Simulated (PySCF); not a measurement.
# One shape, several levels: SiH3O (SMILES O[SiH2])

Wanted: a comparison of 6 runs (UPBE0/STO-3G, UMP2/STO-3G, UCCSDT/STO-3G, UCISD/STO-3G, UCCSD(T)/STO-3G, FCI/STO-3G) of SiH3O. Input form: a Python script.

Program for the calculation: PySCF 2.14.0.

10 further runs of the same task are left out: 10 set aside as unsound or not needed.

### Step 1. The structure to begin with

The species is SiH3O (5 atoms), meant as a doublet with charge 0. SMILES: `O[SiH2]`. The Si2–H5 distance was set to 1.738 Å, away from the relaxed value.

Bond lengths: O1–Si2 1.639 Å, O1–H3 0.952 Å, Si2–H4 1.458 Å. Angles: O1–Si2–H4 110.9°, Si2–O1–H3 122.7°. A long bond or contact: Si2–H5 1.738 Å.

### Step 2. The energy at UPBE0/STO-3G (run 1)

job.py

```python
from pyscf import gto, dft

mol = gto.Mole()
mol.atom = '''
O      0.565717    -0.708549     0.707394
Si     0.010337     0.067161    -0.625006
H      0.734097    -1.645449     0.723734
H     -1.236413    -0.528369    -1.091826
H     -0.040110     1.716040    -0.078560
'''
mol.spin = 1
mol.max_memory = 1860
mol.basis = 'sto-3g'
mol.verbose = 3
mol.build()

calc0 = dft.UKS(mol)
calc0.xc = 'pbe0'
calc0.conv_tol = 1e-10
calc0.grids.level = 5
calc0.kernel()
if not calc0.converged:
    calc0 = calc0.newton().run(calc0.mo_coeff, calc0.mo_occ)

e_final = calc0.e_tot
print('Final energy', e_final)
```

On the command line:

```
OMP_NUM_THREADS=1 python job.py
```

The program printed:

```text
converged SCF energy = -361.8092280253  <S^2> = 0.75084681  2S+1 = 2.0008466
Final energy -361.8092280252997
```

It took 3.6 s on 1 thread of Arm Neoverse V2, shared host; peak memory 0.2 GiB.

### Step 3. The energy at UMP2/STO-3G (run 2)

start.xyz

```xyz
5
H3OSi
O      0.565717    -0.708549     0.707394
Si     0.010337     0.067161    -0.625006
H      0.734097    -1.645449     0.723734
H     -1.236413    -0.528369    -1.091826
H     -0.040110     1.716040    -0.078560
```

input.py

```python
from pyscf import gto, mp

mol = gto.M(
    atom='start.xyz',
    max_memory=1860,
    verbose=3,
    basis='sto-3g',
    spin=1,
)

myscf = mol.UHF()
myscf.conv_tol = 1e-10
myscf.kernel()
if not myscf.converged:
    myscf = myscf.newton().run(myscf.mo_coeff, myscf.mo_occ)

pt = mp.MP2(myscf, frozen=6).run()
etot = pt.e_tot
print(f'total energy: {etot:.8f} hartree')
```

On the command line:

```
OMP_NUM_THREADS=1 python input.py
```

The program printed:

```text
converged SCF energy = -361.09024381294  <S^2> = 0.75276597  2S+1 = 2.0027641
E(UMP2) = -361.160366971107  E_corr = -0.0701231581676475
E(SCS-UMP2) = -361.167727118936  E_corr = -0.0774833059961672
total energy: -361.16036697 hartree
```

It took 0.58 s on 1 thread of Arm Neoverse V2, shared host; peak memory 0.12 GiB.

### Step 4. A single-point energy at UCCSDT/STO-3G (run 3)

calc.py

```python
from pyscf import gto, cc

system = gto.M(
    atom='''
O      1.069050    -1.338964     1.336781
Si     0.019534     0.126916    -1.181090
H      1.387242    -3.109448     1.367659
H     -2.336482    -0.998473    -2.063252
H     -0.075797     3.242846    -0.148457
''',
    verbose=4,
    basis='sto-3g',
    max_memory=1860,
    spin=1,
    unit='bohr',
)

mf = system.UHF()
mf.conv_tol = 1e-10
mf.kernel()
if not mf.converged:
    mf = mf.newton().run(mf.mo_coeff, mf.mo_occ)

mycc = cc.CCSDT(mf, frozen=6)
mycc.kernel()
etot = mycc.e_tot
print(f'total energy: {etot:.8f} hartree')
```

On the command line:

```
OMP_NUM_THREADS=1 python calc.py
```

The program printed:

```text
PySCF version 2.14.0

[... 93 lines left out ...]
converged SCF energy = -361.090243776044  <S^2> = 0.75276597  2S+1 = 2.0027641
[... 21 lines left out ...]
WARN: A large `blksize_v_aab` is being used, which may cause large memory consumption
[... 29 lines left out ...]
UCCSDT converged
[... 3 lines left out ...]
total energy: -361.19061538 hartree
```

Run time: 1.1 s. Hardware: 1 thread of Arm Neoverse V2, shared host; peak memory 0.12 GiB.

Runs 4 to 5 aren't shown in full; the table further down has their settings and results.

### Step 5. The energy at FCI/STO-3G (run 6)

run.py

```python
from pyscf import gto, mcscf

molecule = gto.M(
    atom='''
O      1.069050    -1.338964     1.336781
Si     0.019534     0.126916    -1.181090
H      1.387242    -3.109448     1.367659
H     -2.336482    -0.998473    -2.063252
H     -0.075797     3.242846    -0.148457
''',
    spin=1,
    max_memory=1860,
    basis='sto-3g',
    verbose=3,
    unit='bohr',
)

mf = molecule.ROHF()
mf.conv_tol = 1e-10
mf.kernel()
if not mf.converged:
    mf = mf.newton().run(mf.mo_coeff, mf.mo_occ)

cas = mcscf.CASCI(mf, mf.mo_coeff.shape[-1] - 6, (molecule.nelec[0] - 6, molecule.nelec[1] - 6))  # full CI above the frozen core
cas.fix_spin_(ss=0.75)
cas.kernel()
etot = cas.e_tot
print('E = %.10f Eh' % etot)
```

On the command line:

```
OMP_NUM_THREADS=1 python run.py
```

The program printed:

```text
converged SCF energy = -361.089807235701
CASCI E = -361.190551727344  E(CI) = -38.4048634340106  S^2 = 0.7500000
E = -361.1905517273 Eh
```

Wall time 2.9 s (1 thread of Arm Neoverse V2, shared host); peak memory 0.15 GiB.

### Step 6. Overview of the runs

| run | level | integration grid | frozen core orbitals | energy (Eh) | dipole moment (D) of the reference | HOMO energy (eV) | LUMO energy (eV) | wall time |
| --- | --- | --- | --- | --- | --- | --- | --- | --- |
| 1 | UPBE0/STO-3G | 5 | – | -361.809228 | 1.64 | -2.01 | 1.96 | 3.6 s |
| 2 | UMP2/STO-3G | – | 6 | -361.160367 | 1.85 | -5.68 | 6.39 | 0.58 s |
| 3 | UCCSDT/STO-3G | – | 6 | -361.190615 | 1.85 | -5.68 | 6.39 | 1.1 s |
| 4 | UCISD/STO-3G | – | 6 | -361.183828 | 1.85 | -5.68 | 6.39 | 0.54 s |
| 5 | UCCSD(T)/STO-3G | – | 6 | -361.189999 | 1.85 | -5.68 | 6.39 | 0.6 s |
| 6 | FCI/STO-3G | – | 6 | -361.190552 | 1.86 | – | – | 2.9 s |

### Step 7. Summary of results

```
                                          quantity          value
                               run 6: total energy  -361.19055 Eh
       run 6: dipole moment (Hartree–Fock density)         1.86 D
run 6: correlation energy (6 core orbitals frozen)     -100.7 mEh
```

**Reading.** Against full CI in this basis: UMP2 +30.2 mEh; UCCSDT -0.1 mEh; UCISD +6.7 mEh; UCCSD(T) +0.6 mEh. In runs 1, 2, 3, 4, 5, 6 the basis is minimal, so the values are rough. All runs together took 9.3 s, the longest 3.6 s.
